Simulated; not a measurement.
The input, for the program:

```yaml
crystal:
  periodic: [false, false, false]
  atoms:
    - {symbol: C, position_ang: [0.000000, -0.581256, 1.120016]}
    - {symbol: B, position_ang: [0.000000, 0.510830, 2.119260]}
    - {symbol: Ge, position_ang: [0.000000, 0.009671, -0.475467]}
    - {symbol: H, position_ang: [0.000000, 0.750227, -1.811225]}
basis:
  gaussian: {orbitals: cc-pVDZ}
magnetization: {spin_polarized: true, initial_magnetization: 3}
correlation: {method: ccsd, electrons: valence}
```

```sh
$ dft run in.yaml --threads 1 --pin off --events-out ev --progress --plain --max-ram 2393MiB
```

(1) How does this run end?

## Answers

(1) Refused. The input was made wrong on purpose (multiplicity of wrong parity), so the run isn't a sound calculation of what was asked.
```
Error: a molecule whose nuclei and cores have a total charge of 44 cannot have a net charge of 0 together with 3 unpaired electrons
```

The CCSD/cc-pVDZ run behind this (4 atoms in its input) lasted 0.03 s of wall time on one thread of Arm Neoverse V1. The host was shared with other jobs. The program was a development build.
